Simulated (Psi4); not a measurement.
**BNH4S (SMILES NBS): SCAN/def2-SVP (density fitting with cc-pvqz-jkfit, sweep point 5)**

Aim: the vertical singlet–triplet gap of BNH4S at SCAN/def2-SVP (density fitting with cc-pvqz-jkfit, sweep point 5), from 2 runs. 

Program for the calculation: Psi4 1.11.

4 further runs of the same task are left out: 4 that didn't finish.

## (1) Starting point

BNH4S has 7 atoms, charge 0, and is taken as a singlet. SMILES: `NBS`. The coordinates come from a PBE0-D4/def2-TZVP relaxation. This is one conformer, not always the lowest.

Bond lengths: N1–B2 1.391 Å, B2–S3 1.816 Å, N1–H4 1.006 Å, N1–H5 1.004 Å, B2–H6 1.194 Å, S3–H7 1.339 Å. Angles: N1–B2–S3 120.0°, N1–B2–H6 119.9°, S3–B2–H6 120.1°, B2–N1–H4 124.2°, B2–N1–H5 121.9°, B2–S3–H7 96.3°, H4–N1–H5 113.8°.

## (2) A single-point energy at SCAN/def2-SVP (density fitting with cc-pvqz-jkfit, sweep point 5)

File job.dat:

```
memory 1600 mb

molecule {
  0 1
  N     -0.919200     0.393200    -0.612100
  B      0.157000     0.144300     0.234100
  S      1.088800    -1.407600     0.086000
  H     -1.235600    -0.240300    -1.326500
  H     -1.454400     1.241200    -0.555600
  H      0.466100     0.952200     1.056600
  H      1.958600    -1.151000     1.071800
  symmetry c1
}

set {
  puream true
  scf_type df
  dft_radial_points 99
  dft_spherical_points 590
  df_basis_scf cc-pvqz-jkfit
}

e_tot = energy('scan/def2-SVP')
```

On the command line:

```bash
$ psi4 -n 1 job.dat job.out
```

job.out:

```text
[...]
  Running in c1 symmetry.
[...]
  Nuclear repulsion =   89.580008286477721
[...]
  Multiplicity = 1
[...]
  Nalpha       = 16
  Nbeta        = 16
[...]
    Number of basis functions: 66
[...]
   @DF-RKS iter   1:  -479.77422821980019   -1.03765e-01   1.19214e-02 DIIS/ADIIS
[...]
   @DF-RKS iter   9:  -480.07578808817829   -3.40215e-08   3.69615e-07 DIIS
[...]
    Orbital Energies [Eh]
    ---------------------
    Doubly Occupied:
       1A    -88.490982     2A    -14.168484     3A     -7.844487
       4A     -6.643499     5A     -5.794913     6A     -5.790544
       7A     -5.787182     8A     -0.828989     9A     -0.686631
      10A     -0.487093    11A     -0.483592    12A     -0.371229
      13A     -0.363090    14A     -0.289600    15A     -0.276708
      16A     -0.222161
[...]
  @DF-RKS Final Energy:  -480.07578808817829
   => Energetics <=
    Nuclear Repulsion Energy =             89.5800082864777210
    One-Electron Energy =                -837.8100409839942131
    Two-Electron Energy =                 306.3314932838908362
    DFT Exchange-Correlation Energy =     -38.1772486745527004
    Empirical Dispersion Energy =           0.0000000000000000
    VV10 Nonlocal Energy =                  0.0000000000000000
    Total Energy =                       -480.0757880881782853
[...]
 Multipole Moments:
 ------------------------------------------------------------------------------------
     Multipole            Electronic (a.u.)      Nuclear  (a.u.)        Total (a.u.)
 ------------------------------------------------------------------------------------
 L = 1.  Multiply by 2.5417464519 to convert [e a0] to [Debye]
 Dipole X            :          0.9449882           -1.4484414           -0.5034532
 Dipole Y            :         -1.8487437            2.2905783            0.4418346
 Dipole Z            :         -0.3314208            0.1501570           -0.1812638
 Magnitude           :                                                    0.6939305
[...]
```

Wall time 13 s (1 thread of Intel Xeon 6975P-C (Granite Rapids), shared host); peak memory 1 GiB.

## (3) The triplet at the same level

File input.inp:

```
memory 1600 mb

molecule system {
  0 3
  N     -0.919200     0.393200    -0.612100
  B      0.157000     0.144300     0.234100
  S      1.088800    -1.407600     0.086000
  H     -1.235600    -0.240300    -1.326500
  H     -1.454400     1.241200    -0.555600
  H      0.466100     0.952200     1.056600
  H      1.958600    -1.151000     1.071800
  symmetry c1
}

set {
  basis def2-SVP
  reference uks
  puream true
  scf_type df
  dft_radial_points 99
  dft_spherical_points 590
  df_basis_scf cc-pvqz-jkfit
  maxiter 150
}

result, w = energy('scan', return_wfn=True)
```

On the command line:

```bash
$ psi4 -n 1 input.inp input.out
```

input.out:

```text
[...]
  Running in c1 symmetry.
[...]
  Nuclear repulsion =   89.580008286477721
[...]
  Multiplicity = 3
[...]
  Nalpha       = 17
  Nbeta        = 15
[...]
    Number of basis functions: 66
[...]
   @DF-UKS iter   1:  -479.43637705823767    2.34086e-01   1.33369e-02 DIIS/ADIIS
[...]
   @DF-UKS iter  14:  -479.87238475734489   -3.79373e-09   2.19804e-07 DIIS
[...]
   @S^2 Observed:                2.009228255E+00
[...]
    Orbital Energies [Eh]
    ---------------------
    Alpha Occupied:
       1A    -88.542918     2A    -14.212867     3A     -7.892986
       4A     -6.579172     5A     -5.843439     6A     -5.841758
       7A     -5.836329     8A     -0.866445     9A     -0.724270
      10A     -0.511267    11A     -0.500195    12A     -0.398014
      13A     -0.357947    14A     -0.341457    15A     -0.283719
      16A     -0.269230    17A     -0.027933
    Alpha Virtual:
      18A      0.005108    19A      0.061339    20A      0.095509
      21A      0.126874    22A      0.181266    23A      0.212631
      24A      0.244906    25A      0.299295    26A      0.311660
[...]
  @DF-UKS Final Energy:  -479.87238475734489
   => Energetics <=
    Nuclear Repulsion Energy =             89.5800082864777210
    One-Electron Energy =                -836.9739869182096754
    Two-Electron Energy =                 305.6762064497419829
    DFT Exchange-Correlation Energy =     -38.1546125753549958
    Empirical Dispersion Energy =           0.0000000000000000
    VV10 Nonlocal Energy =                  0.0000000000000000
    Total Energy =                       -479.8723847573448893
[...]
 Multipole Moments:
 ------------------------------------------------------------------------------------
     Multipole            Electronic (a.u.)      Nuclear  (a.u.)        Total (a.u.)
 ------------------------------------------------------------------------------------
 L = 1.  Multiply by 2.5417464519 to convert [e a0] to [Debye]
 Dipole X            :          0.9074317           -1.4484414           -0.5410097
 Dipole Y            :         -2.5265341            2.2905783           -0.2359558
 Dipole Z            :         -0.8134154            0.1501570           -0.6632584
 Magnitude           :                                                    0.8878504
[...]
```

It took 26 s on 1 thread of Intel Xeon 6975P-C (Granite Rapids), shared host; peak memory 1 GiB.

## (4) Outcome

At SCAN/def2-SVP (density fitting with cc-pvqz-jkfit, sweep point 5):

| quantity | value |
| --- | --- |
| singlet: total energy | -480.07579 Eh |
| singlet: dipole moment | 1.76 D |
| singlet: HOMO energy | -6.05 eV |
| singlet: LUMO energy | 0.18 eV |
| singlet: HOMO–LUMO gap | 6.22 eV |
| triplet: total energy | -479.87238 Eh |
| triplet: dipole moment | 2.26 D |
| triplet: HOMO energy (highest over α and β) | -0.76 eV |
| triplet: ⟨S²⟩ | 2.009 |
| vertical energy of the triplet above the singlet | 5.535 eV |

In words: At this shape the triplet lies 5.53 eV (128 kcal/mol) above the singlet.
